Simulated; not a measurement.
## Molecular dynamics of BClH₄

Input:

```yaml
crystal:
  periodic: [false, false, false]
  atoms:
    - { symbol: B, position_ang: [0.014164, -0.107287, 0.112729] }
    - { symbol: H, position_ang: [0.005585, 0.280876, 1.309873] }
    - { symbol: H, position_ang: [1.076812, 0.048972, -0.418531] }
    - { symbol: H, position_ang: [-1.053442, 0.005983, -0.41953] }
    - { symbol: Cl, position_ang: [0.055979, -2.202753, 0.706004] }
    - { symbol: H, position_ang: [0.029801, -0.949487, 1.399153] }
basis:
  gaussian: { orbitals: def2-SVPD }
hamiltonian:
  xc: pbe0
  dispersion: d4
md:
  timestep: 0.5
  n_steps: 200
  ensemble: nve
  temperature: 300.0
  initial_velocities: maxwell_boltzmann
  seed: 4254
```

Run as:

```bash
$ dft run input.yaml --threads 1 --pin off --max-ram 2048MiB --backend cpu --events-out ev --progress --plain --runs-dir out
```

It starts at the highest image of a converged band, a first-order saddle point between two minima.

Output, in part (step lines, the closing report, with atoms numbered from 0):

```
md step     0: t =     0.00 fs  T =   300.0 K  F+E_penalty+E_count = -13253.33503655 eV  E_kin = 0.155112 eV  conserved = -13253.17992455 eV  (24 SCF iters)
[... lines left out ...]
Total energy: -13253.81267044 eV, -487.0686318817 hartree
Atom 0 at    -0.026920    -0.585948    -0.121088 Å, force     1.037448    -2.190081     0.877937 eV/Å
Atom 1 at     0.063866     4.481602     4.888088 Å, force     0.344315     0.120114    -2.450582 eV/Å
Atom 2 at     1.025575     0.030735    -0.027243 Å, force    -0.679706    -0.105795    -0.048443 eV/Å
Atom 3 at    -1.055378    -0.333123    -0.654365 Å, force    -0.208541     0.277071    -0.059697 eV/Å
Atom 4 at     0.064019    -2.321692     0.595900 Å, force    -0.149240     2.019132    -0.769300 eV/Å
Atom 5 at     0.182533     4.523310     4.044189 Å, force    -0.344276    -0.120441     2.450085 eV/Å
Dipole moment:    -0.022144     0.262602    -0.099820 e Å
```

The steps, from the saved trajectory:

```csv
time (fs),T (K),potential energy less start (eV),conserved less start (meV/atom)
0.0,300,0.000,0.00
3.0,148,0.080,0.16
6.0,232,0.035,0.02
9.0,183,0.061,0.14
12.0,334,-0.017,0.09
15.0,497,-0.102,0.01
18.0,840,-0.280,-0.04
21.0,1112,-0.419,0.12
24.0,1499,-0.621,-0.25
27.0,1466,-0.603,-0.09
30.0,1284,-0.507,0.23
33.0,1473,-0.609,-0.44
36.0,1465,-0.605,-0.47
39.0,1264,-0.497,0.21
42.0,1404,-0.569,0.37
45.0,1602,-0.673,-0.02
48.0,1783,-0.768,-0.31
51.0,1657,-0.702,-0.16
54.0,1359,-0.546,0.28
57.0,1393,-0.567,-0.21
60.0,1507,-0.626,-0.34
63.0,1518,-0.630,0.00
66.0,1544,-0.641,0.36
69.0,1479,-0.608,0.23
72.0,1648,-0.700,-0.51
75.0,1607,-0.679,-0.50
78.0,1385,-0.560,0.18
81.0,1367,-0.548,0.51
84.0,1473,-0.606,0.09
87.0,1703,-0.728,-0.45
90.0,1690,-0.721,-0.43
93.0,1420,-0.578,0.27
96.0,1392,-0.563,0.19
99.0,1392,-0.565,-0.10
```

The run went to its last step. The conserved energy stayed within 0.56 meV per atom of its start (net change 0.3 meV per atom), so the integration is sound. The kinetic energy rose, since the run started high on the potential surface and went downhill. It ends in pieces (BClH2 + H2), so much of that is their flight and rotation, not heat. A run of 0.1 ps of so small a system gives no equilibrium averages. The orbitals stay closed-shell, which can raise the energy where a bond breaks towards radicals; this wasn't checked here.

Between its relaxed ends the band would form B1–Cl5, H2–H6 and break B1–H2, Cl5–H6. These pairs go: B1–Cl5 2.18 → 1.88 Å, H2–H6 1.23 → 0.85 Å, B1–H2 1.26 → 7.13 Å, Cl5–H6 1.43 → 7.67 Å. In the last frame they stand as after the step (other bonds may differ from the relaxed reactants and products). It ends as BClH2 + H2. Pairs count as bonded within 1.25 times the sum of covalent radii (0.12 Å more for H–H).

Last frame:

```xyz
6
Properties=species:S:1:pos:R:3
B -0.027 -0.586 -0.121
H 0.064 4.482 4.888
H 1.026 0.031 -0.027
H -1.055 -0.333 -0.654
Cl 0.064 -2.322 0.596
H 0.182 4.523 4.044
```

Time of the run: 5.1 min on 1 thread of Arm Neoverse V2, with other jobs on the host, peak memory 0.15 GiB.
